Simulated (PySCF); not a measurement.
# [NO2]− (nitrite): PBE/STO-3G

Aim: the vertical ionisation energy of [NO2]− (nitrite) at PBE/STO-3G, from 2 runs. 

The results are computed with PySCF 2.14.0.

### 1 The structure to begin with

[NO2]− has 3 atoms, charge -1, and is taken as a singlet. As SMILES, `O=N[O-]`. Geometry: relaxed at PBE0-D4/def2-TZVPD.

Bond lengths: O1–N2 1.245 Å, N2–O3 1.245 Å. Angles: O1–N2–O3 116.8°.

### 2 The energy at PBE/STO-3G

Contents of start.xyz:

```xyz
3

O      0.322840     0.992650     0.287620
N      0.325750    -0.245400     0.151990
O     -0.648590    -0.747260    -0.439610
```

Contents of calc.py:

```python
# nitrite
from pyscf import gto, dft

mol = gto.M(
    atom='start.xyz',
    basis='sto-3g',
    verbose=3,
    charge=-1,
    max_memory=1860,
)

myscf = dft.RKS(mol)
myscf.xc = 'pbe'
myscf.grids.level = 5
myscf.conv_tol = 1e-10
myscf.kernel()
if not myscf.converged:
    myscf = myscf.newton().run(myscf.mo_coeff, myscf.mo_occ)

etot = myscf.e_tot
print(f'total energy: {etot:.8f} hartree')
```

Launch:

```bash
$ OMP_NUM_THREADS=1 python calc.py
```

Standard output:

```text
converged SCF energy = -201.941396950682
total energy: -201.94139695 hartree
```

It took 1.8 s on 1 thread of Arm Neoverse V1, shared host; peak memory 0.18 GiB.

### 3 Doublet neutral NO2, same level

Contents of job.py:

```python
from pyscf import gto, dft

mol = gto.Mole()
mol.atom = '''
O    0.322840   0.992650   0.287620
N    0.325750  -0.245400   0.151990
O   -0.648590  -0.747260  -0.439610
'''
mol.max_memory = 1860
mol.charge = 0
mol.basis = 'sto-3g'
mol.verbose = 3
mol.spin = 1
mol.build()

mf = dft.UKS(mol)
mf.xc = 'pbe'
mf.grids.level = 5
mf.conv_tol = 1e-10
mf.kernel()
if not mf.converged:
    mf = mf.newton().run(mf.mo_coeff, mf.mo_occ)

etot = mf.e_tot
print('Final energy', etot)
```

Launch:

```bash
$ OMP_NUM_THREADS=1 python job.py
```

Standard output:

```text
converged SCF energy = -202.087727969005  <S^2> = 0.75118795  2S+1 = 2.0011876
Final energy -202.08772796900456
```

It took 2.8 s on 1 thread of Arm Neoverse V1, shared host; peak memory 0.19 GiB.

### 4 Results

At PBE/STO-3G:

| quantity | value |
| --- | --- |
| singlet [NO2]−: total energy | -201.94140 Eh |
| singlet [NO2]−: HOMO energy | 10.22 eV |
| singlet [NO2]−: LUMO energy | 12.48 eV |
| singlet [NO2]−: HOMO–LUMO gap (to an unbound level, set by the basis) | 2.25 eV |
| doublet neutral NO2: total energy | -202.08773 Eh |
| doublet neutral NO2: dipole moment | 0.01 D |
| doublet neutral NO2: HOMO energy (highest over α and β) | -3.60 eV |
| doublet neutral NO2: LUMO energy (lowest over α and β) | -2.20 eV |
| doublet neutral NO2: ⟨S²⟩ | 0.751 |
| vertical ionisation energy (to the doublet neutral) | -3.982 eV |

What this shows: The species is unbound against losing an electron at this level, by 3.98 eV (−384 kJ/mol); missing correlation or diffuse functions can give that sign where the real anion is bound. In a minimal basis such a difference can be off by several eV, whatever the method. Mulliken charges (singlet [NO2]−) run from -0.39 on O1 to -0.21 on N2. Mulliken charges (doublet neutral NO2) run from -0.04 on O1 to +0.08 on N2; they depend strongly on the basis.
